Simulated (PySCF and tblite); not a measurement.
Values are calculated unless marked as measured or tabulated.
System: C5H11N, numbered as in [CH2:1]1[CH2:2][CH2:3][NH:4][CH2:5][CH2:6]1.

Two runs for the pyramidal inversion at N4 on the same GFN2-xTB geometries. The first, PBE0/pcSseg-1 + D3(BJ), gave a barrier of 4.2 kcal/mol. The second was started with:

```json
{"job": {"kind": "nmr", "xc": "PBE0", "basis": "pcSseg-1", "scf": {"max_cycle": 5}, "pop": false}, "charge": 0, "multiplicity": 1}
```

```
final grid: 126128 points
cycle   1  E = -251.5259909207  dE =  6.434e-01  |g| = 3.877e-01  |ddm| = 3.491e+00
cycle   2  E = -251.5192993959  dE =  6.692e-03  |g| = 4.399e-01  |ddm| = 8.206e-01
cycle   3  E = -251.5665765437  dE = -4.728e-02  |g| = 5.209e-02  |ddm| = 4.443e-01
cycle   4  E = -251.5670864113  dE = -5.099e-04  |g| = 1.156e-02  |ddm| = 5.180e-02
cycle   5  E = -251.5671045763  dE = -1.817e-05  |g| = 7.463e-03  |ddm| = 1.697e-02
SCF not converged, last energy = -251.5671045763
```

Problem. What is wrong with the second run, and what did it give?

Solution. Its fault: too few SCF cycles. The SCF did not converge, so its numbers are no result; the barrier from its energies is 4.2 kcal/mol, off by 0.0.

Time and hardware: of two timed runs behind this (inputs of 17 atoms; 1 unconverged or failed), the shorter lasted 89 s of wall time and the longer 1.9 min, on one thread of Arm Neoverse N1. The hosts were shared with other jobs.
